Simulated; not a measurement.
The input, for the program:

```yaml
crystal:
  periodic: [false, false, false]
  atoms:
    - {symbol: Si, position_ang: [-0.029136, 0.091097, 1.686343]}
    - {symbol: Ge, position_ang: [0.012867, -0.015562, -0.633584]}
    - {symbol: H, position_ang: [0.234107, -1.409018, 1.752329]}
    - {symbol: H, position_ang: [-0.326649, -1.233564, -1.525626]}
    - {symbol: H, position_ang: [-0.022892, 1.225734, -1.554392]}
basis:
  gaussian: {orbitals: cc-pVTZ-DK}
magnetization: {spin_polarized: false, initial_magnetization: 1}
correlation: {method: sc_nevpt2, electrons: outside_noble_gas, active_space: {window: {electrons: 1, orbitals: 1}}}
```

```sh
$ dft run in.yaml --threads 1 --pin off --events-out ev --progress --plain --max-ram 2393MiB
```

Task: How does this run end?

Result: Converged. The settings were drawn as a stress test.
```
718 factors; integrals over basis functions are off by at most 8.7e-4 eV
mean field evaluation 1: about -64988.5157 eV, gradient 1.0e1 eV
mean field evaluation 2: about -64988.5165 eV, gradient 1.0e1 eV
mean field evaluation 4: about -64989.2651 eV, gradient 1.9e0 eV
mean field evaluation 8: about -64989.2913 eV, gradient 3.1e-1 eV
mean field evaluation 16: about -64989.2993 eV, gradient 2.8e-6 eV
mean field -64989.29934984 eV, -2388.3126997774 hartree, gradient 2.8e-6 eV, S^2 0.750000; 3 other end points of the search recorded, 0 dependent functions left out
reference -64989.29934984 eV, -2388.3126997774 hartree; 25, 24 occupied and 94, 95 virtual orbitals, 718 factors
state -64989.29934984 eV, -2388.3126997774 hartree
state -64989.29934984 eV, -2388.3126997774 hartree; corrected -64995.05309519 eV, -2388.5241460190 hartree
Total energy: -64995.05309519 eV, -2388.5241460190 hartree
Relativity: scalar
```

Run time: the run behind this (5 atoms in its input) took 8 s on one thread of Arm Neoverse V1. The host was shared with other jobs. The program was a development build.
